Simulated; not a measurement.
# AlSiH₅ (singlet): inputs that go wrong at distance Al1–H4 along a hydrogen transfer = 1.639 Å

1 input is run for AlSiH₅ (singlet) as typed; the log has to tell whether the result can be used and what must change.

The runs use an electronic-structure code, Gaussian basis; the settings change from run to run.

8 further runs of the same task are left out: 1 for a mislabelled method, 7 that didn't finish.

## (1) The geometry

The geometry derives from fragments relaxed apart (PBE0/def2-TZVP) and kept rigid, so it is no stationary point. A hydrogen atom is moved between rigid fragments.

7 atoms, charge 0, spin multiplicity 1.

Atoms are counted from 1 here; the program's logs count them from 0.

Bond lengths: Al1–H2 1.586 Å, Al1–H3 1.586 Å, Al1–H4 1.639 Å, Si5–H6 1.526 Å, Si5–H7 1.526 Å. Angles: H2–Al1–H3 120.0°, H2–Al1–H4 120.0°, H3–Al1–H4 120.0°, H6–Si5–H7 91.2°.

## (2) Attempt 1

Contents of in.yaml:

```yaml
crystal:
  periodic: [false, false, false]
  atoms:
    - {symbol: Al, position_ang: [-1.724139, 0.029322, 0.000000]}
    - {symbol: H, position_ang: [-2.517062, 1.402706, 0.000000]}
    - {symbol: H, position_ang: [-2.517063, -1.344062, 0.000000]}
    - {symbol: H, position_ang: [-0.085139, 0.029322, 0.000000]}
    - {symbol: Si, position_ang: [1.675861, 0.029322, 0.000000]}
    - {symbol: H, position_ang: [2.288042, -0.844962, 1.090012]}
    - {symbol: H, position_ang: [2.288042, -0.844962, -1.090012]}
basis:
  gaussian: {orbitals: cc-pVDZ}
correlation: {active_space: {window: {electrons: 2, orbitals: 2}, states: [{multiplicity: 1, weights: [-1, 1]}]}}
```

Command:

```console
$ dft run in.yaml --threads 1 --pin off --events-out ev --progress --plain --max-ram 2393MiB
```

Output:

```text
Error: set 0 asks for 2 states and needs as many positive weights; it has [-1.0, 1.0]
```

Run time: 0.03 s. Hardware: 1 thread of Arm Neoverse V2, shared host.

**Diagnosis.** The run was refused. The list of states asked for (weights, spin or count) can't be met. Cure: mend what the message names.

## (3) How the runs ended

| attempt | level | ended | cause | time |
| --- | --- | --- | --- | --- |
| 1 | CASSCF(2,2)/cc-pVDZ | refused | the list of states asked for (weights, spin or count) can't be met | 0.03 s |

1 refused.
